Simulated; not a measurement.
# A basis-limit estimate, worked out

The pair of HF (SMILES F, atoms 1–2) and CH3NO (SMILES NC=O, atoms 3–8), both closed shells, in one local arrangement (a lower one may exist), relaxed at PBE0-D4/def2-TZVP:

| atom | x (Å) | y (Å) | z (Å) |
| --- | --- | --- | --- |
| F1 | -0.1072 | 0.3258 | -2.8829 |
| H2 | 0.3513 | 0.0858 | -2.0845 |
| N3 | -0.0045 | -0.1495 | 1.5099 |
| C4 | -0.0816 | 0.0101 | 0.1848 |
| O5 | 0.8317 | -0.2326 | -0.5845 |
| H6 | 0.8500 | -0.4896 | 1.9197 |
| H7 | -0.7847 | 0.0640 | 2.1040 |
| H8 | -1.0552 | 0.3860 | -0.1667 |

Both fragments are computed in the basis of the whole pair.

Basis: def2-TZVPPD and def2-QZVPPD; cores frozen in the correlated methods.

Energies in eV:

| quantity | pair | first fragment | second fragment |
| --- | --- | --- | --- |
| Hartree–Fock, triple zeta (X = 3) | -7322.34082 | -2722.86918 | -4599.00430 |
| Hartree–Fock, quadruple zeta (X = 4) | -7322.64150 | -2722.97647 | -4599.19776 |
| MP2 correlation, X = 3 | -23.99473 | -7.49106 | -16.49213 |
| MP2 correlation, X = 4 | -25.79813 | -8.14282 | -17.62581 |
| CCSD(T) correlation, X = 3 | -25.23127 | -7.72953 | -17.48435 |

(1) Work out the interaction energy at the basis limit: extrapolate Hartree–Fock as E(X) = E∞ + A exp(−7.88 √X) and the MP2 correlation as E(X) = E∞ + B X^−2.97 (the exponents that Neese and Valeev fitted for def2-TZVPP and QZVPP, reused here for the diffuse sets), then add CCSD(T) − MP2 in triple zeta.

T1 diagnostic: at most 0.017.

Results:

(1) Each step is linear, so take the differences first (pair − first fragment − second fragment): Hartree–Fock -0.46734 (X = 3) and -0.46727 (X = 4); MP2 correlation -0.01154 and -0.02950; CCSD(T) correlation -0.01739.
Two points give E∞ = E(4) + w [E(4) − E(3)], with w = 1/(exp(7.88 (2 − √3)) − 1) = 0.1377 for Hartree–Fock and w = 1/((4/3)^2.97 − 1) = 0.7407 for the correlation.
Hartree–Fock: -0.46727 + 0.1377 × 0.00007 = -0.4673 eV.
MP2 correlation: -0.02950 + 0.7407 × (-0.01796) = -0.0428 eV.
CCSD(T) − MP2: -0.01739 − (-0.01154) = -0.0058 eV.
Sum: -0.4673 + (-0.0428) + (-0.0058) = -0.5159 eV, or -11.90 kcal/mol. Plain CCSD(T) in triple zeta gives -0.4847 eV, so the larger basis shifts the result by -0.0312 eV.

For scale, one of the runs: CCSD(T)/def2-TZVPPD, 222 basis functions, launched by `dft run in.yaml --threads 4 --pin off --events-out ev --progress --plain --max-ram 9574MiB`. Time: 88 s of wall clock on 4 CPU threads of an Arm Neoverse V1; the host was shared. Peak host memory: 3.8 GiB.
